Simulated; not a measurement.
Two isomers of C4H8S: A = `C=CSCC`, B = `C[C@H]1C[C@@H]1S`.

Computed with an electronic-structure code on PBE0-D4/def2-TZVP structures; ΔE is electronic, products minus reactants. CCSD(T)/CBS is the MP2 limit (def2-TZVPP, def2-QZVPP) plus CCSD(T) − MP2 in def2-TZVPP, frozen cores. DFT in def2-TZVPP. B3LYP here is the variant with VWN-RPA as its local correlation; programs differ in this. Each species was taken in one conformer, which may not be the lowest.

Task: Which isomer does CCSD(T)/CBS put lower? Give the gap. (Estimate.)

Result: the program gave: A, by 5.1 kcal/mol.

Task: Give E(B) − E(A) in kcal/mol with B3LYP, r2SCAN-D4, CCSD(T)/def2-TZVPP, CCSD/def2-TZVPP, MP2/def2-TZVPP, HF/def2-TZVPP, B3LYP-D4. (Estimate.)

Result: Computed: B3LYP 6.8, r2SCAN-D4 4.7, CCSD(T)/def2-TZVPP 4.3, CCSD/def2-TZVPP 3.3, MP2/def2-TZVPP 2.4, HF/def2-TZVPP 4.4, B3LYP-D4 7.4. None reverses the order clearly.

Largest T1 diagnostic: 0.011.

From PBE to PBE0 (25 % exact exchange), in def2-TZVPP and without D4, E(B) − E(A) moves by −2.7 kcal/mol.

Wall-clock times of runs on species here: CCSD(T)/def2-TZVPP single point (2 runs), 18 s to 1.9 min each. They ran on 2 to 4 threads of AMD EPYC 7R13 or AMD EPYC 9R14, plus one NVIDIA H100 GPU for one of the runs. Shared hosts and GPUs; development build.
